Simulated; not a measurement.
Geometry (Å), basis def2-TZVP:
```xyz
4

O     -0.67354    -0.01954     0.32301
O      0.62461    -0.00382    -0.32124
H     -1.26214    -0.00758    -0.43711
H      1.26068     0.04046     0.46859
```

Output of a run of the program:

```
WARN dft: RAYON_NUM_THREADS=1 ignored (pool sized by the plan → 1); use --threads N
Functional definition: B3LYP
integrals: 0.01 GiB planned
390 factors; their error is unknown
mean field: 0.17 GiB planned
mean field evaluation 1: about -4118.5118 eV, gradient 3.1e1 eV
mean field evaluation 2: about -4111.0888 eV, gradient 5.3e1 eV
mean field evaluation 4: about -4121.5756 eV, gradient 6.1e0 eV
mean field evaluation 8: about -4121.6965 eV, gradient 8.2e-2 eV
mean field evaluation 16: about -4121.7018 eV, gradient 6.9e-5 eV
mean field -4121.70180732 eV, -151.4697476293 hartree, gradient 2.7e-5 eV, S^2 2.009492; 0 other end points of the search recorded, 0 dependent functions left out
the calculation of the forces begins
reference -4121.70198310 eV, -151.4697540890 hartree; 10, 8 occupied and 64, 66 virtual orbitals, 390 factors
relax step   1: F+E_penalty+E_count = -4121.73800879 eV  Δ(F+E_penalty+E_count) = +0.000e0 eV  max|allowed force component| = 1.197e1 eV/Å  Δτ_max = 0.0000 Å  (31 SCF iters, accepted)
these checks for a lower state are left out or cut short: starts, cluster_reference, orbital_swaps, neighbouring_geometries, increment
integrals: 0.01 GiB planned
390 factors; their error is unknown
mean field: 0.17 GiB planned
mean field -4123.41869735 eV, -151.5328421739 hartree, gradient 1.1e-5 eV, S^2 2.012198; 0 other end points of the search recorded, 0 dependent functions left out
the calculation of the forces begins
reference -4123.41886238 eV, -151.5328482388 hartree; 10, 8 occupied and 64, 66 virtual orbitals, 390 factors
relax step   2: F+E_penalty+E_count = -4123.45641708 eV  Δ(F+E_penalty+E_count) = -1.718e0 eV  max|allowed force component| = 3.801e0 eV/Å  Δτ_max = 0.1244 Å  (41 SCF iters, accepted)
these checks for a lower state are left out or cut short: starts, cluster_reference, orbital_swaps, neighbouring_geometries, increment
integrals: 0.01 GiB planned
390 factors; their error is unknown
mean field: 0.17 GiB planned
mean field evaluation 32: about -4123.7825 eV, gradient 3.7e-3 eV
mean field -4123.78248316 eV, -151.5462110558 hartree, gradient 1.0e-5 eV, S^2 2.014132; 0 other end points of the search recorded, 0 dependent functions left out
the calculation of the forces begins
reference -4123.78264813 eV, -151.5462171187 hartree; 10, 8 occupied and 64, 66 virtual orbitals, 390 factors
relax step   3: F+E_penalty+E_count = -4123.82274283 eV  Δ(F+E_penalty+E_count) = -3.663e-1 eV  max|allowed force component| = 3.191e-1 eV/Å  Δτ_max = 0.1845 Å  (59 SCF iters, accepted)
these checks for a lower state are left out or cut short: starts, cluster_reference, orbital_swaps, neighbouring_geometries, increment
integrals: 0.01 GiB planned
390 factors; their error is unknown
mean field: 0.17 GiB planned
mean field -4123.85870413 eV, -151.5490121251 hartree, gradient 5.6e-6 eV, S^2 2.014222; 0 other end points of the search recorded, 0 dependent functions left out
the calculation of the forces begins
reference -4123.85886730 eV, -151.5490181214 hartree; 10, 8 occupied and 64, 66 virtual orbitals, 390 factors
relax step   4: F+E_penalty+E_count = -4123.89915845 eV  Δ(F+E_penalty+E_count) = -7.642e-2 eV  max|allowed force component| = 7.205e-2 eV/Å  Δτ_max = 0.1115 Å  (57 SCF iters, accepted)
these checks for a lower state are left out or cut short: starts, cluster_reference, orbital_swaps, neighbouring_geometries, increment
integrals: 0.01 GiB planned
390 factors; their error is unknown
mean field: 0.17 GiB planned
mean field -4123.85987025 eV, -151.5490549791 hartree, gradient 4.2e-6 eV, S^2 2.014212; 0 other end points of the search recorded, 0 dependent functions left out
the calculation of the forces begins
reference -4123.86003298 eV, -151.5490609592 hartree; 10, 8 occupied and 64, 66 virtual orbitals, 390 factors
relax step   5: F+E_penalty+E_count = -4123.90039894 eV  Δ(F+E_penalty+E_count) = -1.240e-3 eV  max|allowed force component| = 4.717e-2 eV/Å  Δτ_max = 0.0120 Å  (51 SCF iters, accepted)
these checks for a lower state are left out or cut short: starts, cluster_reference, orbital_swaps, neighbouring_geometries, increment
integrals: 0.01 GiB planned
390 factors; their error is unknown
mean field: 0.17 GiB planned
mean field evaluation 64: about -4123.8601 eV, gradient 7.9e-5 eV
mean field -4123.86013394 eV, -151.5490646695 hartree, gradient 4.3e-6 eV, S^2 2.014256; 0 other end points of the search recorded, 0 dependent functions left out
the calculation of the forces begins
reference -4123.86029648 eV, -151.5490706429 hartree; 10, 8 occupied and 64, 66 virtual orbitals, 390 factors
relax step   6: F+E_penalty+E_count = -4123.90071678 eV  Δ(F+E_penalty+E_count) = -3.178e-4 eV  max|allowed force component| = 2.146e-2 eV/Å  Δτ_max = 0.0090 Å  (51 SCF iters, accepted)
these checks for a lower state are left out or cut short: starts, cluster_reference, orbital_swaps, neighbouring_geometries, increment
integrals: 0.01 GiB planned
390 factors; their error is unknown
mean field: 0.17 GiB planned
mean field -4123.86013100 eV, -151.5490645615 hartree, gradient 1.6e-5 eV, S^2 2.014230; 0 other end points of the search recorded, 0 dependent functions left out
the calculation of the forces begins
reference -4123.86029349 eV, -151.5490705327 hartree; 10, 8 occupied and 64, 66 virtual orbitals, 390 factors
relax step   7: F+E_penalty+E_count = -4123.90071849 eV  Δ(F+E_penalty+E_count) = -1.709e-6 eV  max|allowed force component| = 1.058e-2 eV/Å  Δτ_max = 0.0032 Å  (50 SCF iters, accepted)
these checks for a lower state are left out or cut short: starts, cluster_reference, orbital_swaps, neighbouring_geometries, increment
integrals: 0.01 GiB planned
390 factors; their error is unknown
mean field: 0.17 GiB planned
mean field -4123.86016669 eV, -151.5490658729 hartree, gradient 4.7e-6 eV, S^2 2.014236; 0 other end points of the search recorded, 0 dependent functions left out
the calculation of the forces begins
reference -4123.86032918 eV, -151.5490718446 hartree; 10, 8 occupied and 64, 66 virtual orbitals, 390 factors
relax step   8: F+E_penalty+E_count = -4123.90075418 eV  Δ(F+E_penalty+E_count) = -3.569e-5 eV  max|allowed force component| = 4.303e-4 eV/Å  Δτ_max = 0.0023 Å  (56 SCF iters, accepted)
integrals: 0.01 GiB planned
390 factors; their error is unknown
mean field: 0.17 GiB planned
mean field evaluation 96: about -4123.8601 eV, gradient 2.2e-1 eV
mean field evaluation 128: about -4123.6963 eV, gradient 1.4e0 eV
mean field -4123.86016669 eV, -151.5490658729 hartree, gradient 1.0e-5 eV, S^2 2.014236; 5 other end points of the search recorded, 0 dependent functions left out
the calculation of the forces begins
reference -4123.86032918 eV, -151.5490718446 hartree; 10, 8 occupied and 64, 66 virtual orbitals, 390 factors
Total energy: -4123.90091667 eV, -151.5505634074 hartree
Atom 0 at    -0.869346    -0.004282     0.435150 Å, force     0.000077    -0.000425     0.000260 eV/Å
Atom 1 at     0.844138     0.009370    -0.418528 Å, force     0.000045    -0.000429    -0.000027 eV/Å
Atom 2 at    -1.258604    -0.022448    -0.455822 Å, force    -0.000143     0.000424    -0.000251 eV/Å
Atom 3 at     1.233415     0.026889     0.472454 Å, force     0.000021     0.000430     0.000018 eV/Å
Dipole moment:     0.000007    -0.000218     0.000003 e Å
```

Question: Write an input that produces this run.

Answer: One answer among several that fit: 
Input:
```yaml
crystal:
  periodic: [false, false, false]
  atoms:
    - {symbol: O, position_ang: [-0.67354394, -0.01953717, 0.32301415]}
    - {symbol: O, position_ang: [0.62461105, -0.00381502, -0.32123974]}
    - {symbol: H, position_ang: [-1.26213964, -0.00757846, -0.43711223]}
    - {symbol: H, position_ang: [1.26067559, 0.04045887, 0.46859102]}
basis:
  gaussian:
    orbitals: def2-TZVP
hamiltonian:
  xc: b3lyp
  dispersion: d3bj
magnetization: {spin_polarized: true, initial_magnetization: 2}
relax: {f_tol: 0.002, max_steps: 150}
```
